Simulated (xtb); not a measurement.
**GFN2-xTB run of CH4ClSi (SMILES [SiH2]CCl)**

What is the vertical doublet–quartet gap of CH4ClSi at GFN2-xTB? 

The calculation is run with xtb 6.7.1.

12 further runs of the same task are left out: 1 for a known fault of the program, 1 that didn't finish, 10 set aside as unsound or not needed.

### 1 The structure to begin with

CH4ClSi has 7 atoms, charge 0, and is taken as a doublet. As SMILES, `[SiH2]CCl`. The coordinates come from a GFN2-xTB relaxation. This is one conformer, not always the lowest.

Bond lengths: Si1–C2 1.907 Å, C2–Cl3 1.791 Å, Si1–H4 1.453 Å, Si1–H5 1.458 Å, C2–H6 1.088 Å, C2–H7 1.090 Å. Angles: Si1–C2–Cl3 109.2°, Si1–C2–H6 113.5°, Si1–C2–H7 112.5°, Cl3–C2–H6 106.7°, Cl3–C2–H7 106.2°, C2–Si1–H4 111.2°, C2–Si1–H5 109.9°, H6–C2–H7 108.3°, H4–Si1–H5 116.2°.

### 2 Energy and gradient at GFN2-xTB

input.xyz reads:

```xyz
7

Si    -0.54555     0.18673    -1.00600
C      0.56164    -0.08014     0.52365
Cl     0.74856    -1.83744     0.81580
H     -1.79710    -0.54141    -0.88177
H     -0.65670     1.61114    -1.29419
H      1.56396     0.32704     0.40997
H      0.12520     0.33409     1.43255
```

Launch:

```bash
xtb --json --uhf 1 --gfn 2 --grad -- input.xyz > input.out 2> xtb.err
```

Output:

```text
* xtb version 6.7.1
[...]
          :  # basis functions                  28          :
[...]
          :  # electrons                        19          :
[...]
          :  Hamiltonian                  GFN2-xTB          :
[...]
          :  net charge                          0          :
          :  unpaired electrons                  1          :
[...]
   *** convergence criteria satisfied after 12 iterations ***
[...]
         ::                     SUMMARY                     ::
         :::::::::::::::::::::::::::::::::::::::::::::::::::::
         :: total energy             -10.385089924222 Eh    ::
         :: gradient norm              0.000495378750 Eh/a0 ::
         :: HOMO-LUMO gap              2.900576294478 eV    ::
         ::.................................................::
         :: SCC energy               -10.453598849951 Eh    ::
         :: -> isotropic ES            0.012982340792 Eh    ::
         :: -> anisotropic ES         -0.001337577091 Eh    ::
         :: -> anisotropic XC          0.004240462653 Eh    ::
         :: -> dispersion             -0.003906749001 Eh    ::
         :: repulsion energy           0.068508925729 Eh    ::
         :: add. restraining           0.000000000000 Eh    ::
         :: total charge               0.000000000000 e     ::
         :::::::::::::::::::::::::::::::::::::::::::::::::::::
[...]
        10        1.0000           -0.2958394              -8.0502 (HOMO)
        11                         -0.1892452              -5.1496 (LUMO)
[...]
     #   Z          covCN         q      C6AA      α(0)
     1  14 Si       2.806     0.339   181.427    29.568
     2   6 C        3.610    -0.063    22.254     6.813
     3  17 Cl       0.979    -0.239   106.726    15.805
     4   1 H        0.921    -0.050     4.090     3.163
     5   1 H        0.920    -0.065     4.467     3.306
     6   1 H        0.925     0.041     2.435     2.440
     7   1 H        0.925     0.036     2.506     2.476
[...]
molecular dipole:
                 x           y           z       tot (Debye)
 q only:       -0.375       0.861      -0.705
   full:       -0.236       0.771      -0.135       2.078
molecular quadrupole (traceless):
[...]
          | TOTAL ENERGY              -10.385089924222 Eh   |
          | GRADIENT NORM               0.000495378750 Eh/α |
          | HOMO-LUMO GAP               2.900576294478 eV   |
           -------------------------------------------------
[...]
```

Standard error:

```text
normal termination of xtb
```

It took 0.038 s on 1 thread of Intel Xeon Platinum 8259CL at 2.50GHz (Skylake/Cascade Lake), shared host.

### 3 The quartet

coord reads:

```
$coord
     -1.030940087290      0.352868559251     -1.901064481374  si
      1.061345780635     -0.151442651628      0.989555085160  c
      1.414573387850     -3.472258370432      1.541638572470  cl
     -3.396026818565     -1.023116621134     -1.666303804911  h
     -1.240983146042      3.044613348430     -2.445664653229  h
      2.955456069870      0.618016031798      0.774731019313  h
      0.236593710803      0.631338600976      2.707127159833  h
$end
```

Launch:

```bash
xtb coord --grad --json --uhf 3 --gfn 2 | tee run.log
```

Output:

```text
* xtb version 6.7.1
[...]
          :  # basis functions                  28          :
[...]
          :  # electrons                        19          :
[...]
          :  Hamiltonian                  GFN2-xTB          :
[...]
          :  net charge                          0          :
          :  unpaired electrons                  3          :
[...]
   *** convergence criteria satisfied after 18 iterations ***
[...]
         ::                     SUMMARY                     ::
         :::::::::::::::::::::::::::::::::::::::::::::::::::::
         :: total energy             -10.165724465507 Eh    ::
         :: gradient norm              0.130978231349 Eh/a0 ::
         :: HOMO-LUMO gap              0.693511013340 eV    ::
         ::.................................................::
         :: SCC energy               -10.234233391234 Eh    ::
         :: -> isotropic ES            0.004926546782 Eh    ::
         :: -> anisotropic ES         -0.000419530809 Eh    ::
         :: -> anisotropic XC         -0.002698771684 Eh    ::
         :: -> dispersion             -0.003928183855 Eh    ::
         :: repulsion energy           0.068508925727 Eh    ::
         :: add. restraining           0.000000000000 Eh    ::
         :: total charge              -0.000000000003 e     ::
         :::::::::::::::::::::::::::::::::::::::::::::::::::::
[...]
        11        1.0000           -0.1859409              -5.0597 (HOMO)
        12        0.0000           -0.1604549              -4.3662 (LUMO)
[...]
     #   Z          covCN         q      C6AA      α(0)
     1  14 si       2.806     0.262   185.054    29.862
     2   6 c        3.610    -0.083    22.647     6.873
     3  17 cl       0.979    -0.129   103.194    15.541
     4   1 h        0.921    -0.057     4.275     3.233
     5   1 h        0.920    -0.051     4.108     3.170
     6   1 h        0.925     0.040     2.451     2.448
     7   1 h        0.925     0.019     2.751     2.594
[...]
molecular dipole:
                 x           y           z       tot (Debye)
 q only:       -0.161       0.495      -0.478
   full:       -0.136       0.934       0.198       2.450
molecular quadrupole (traceless):
[...]
          | TOTAL ENERGY              -10.165724465507 Eh   |
          | GRADIENT NORM               0.130978231349 Eh/α |
          | HOMO-LUMO GAP               0.693511013340 eV   |
           -------------------------------------------------
[...]
```

Standard error:

```text
normal termination of xtb
```

It took 0.038 s on 1 thread of Intel Xeon Platinum 8259CL at 2.50GHz (Skylake/Cascade Lake), shared host.

### 4 Results

At GFN2-xTB:

| quantity | value |
| --- | --- |
| doublet: total energy | -10.38509 Eh |
| doublet: dipole moment | 2.08 D |
| doublet: HOMO energy (partly filled) | -8.05 eV |
| doublet: LUMO energy | -5.15 eV |
| doublet: dispersion energy | -10.26 kJ/mol |
| doublet: largest force on an atom | 0.020 eV/Å |
| doublet: mean polarisability (D4 model) | 63.6 bohr³ |
| quartet: total energy | -10.16572 Eh |
| quartet: dipole moment | 2.45 D |
| quartet: HOMO energy (partly filled) | -5.06 eV |
| quartet: LUMO energy | -4.37 eV |
| quartet: dispersion energy | -10.31 kJ/mol |
| quartet: largest force on an atom | 5.314 eV/Å |
| quartet: mean polarisability (D4 model) | 63.7 bohr³ |
| vertical energy of the quartet above the doublet | 5.969 eV |

In words: The method runs without spin polarisation, so open shells lack the exchange term that lowers high spin: such gaps come out too high and can have the wrong sign. At this shape the quartet lies 5.97 eV (138 kcal/mol) above the doublet. Mulliken charges (doublet) run from -0.24 on Cl3 to +0.34 on Si1.
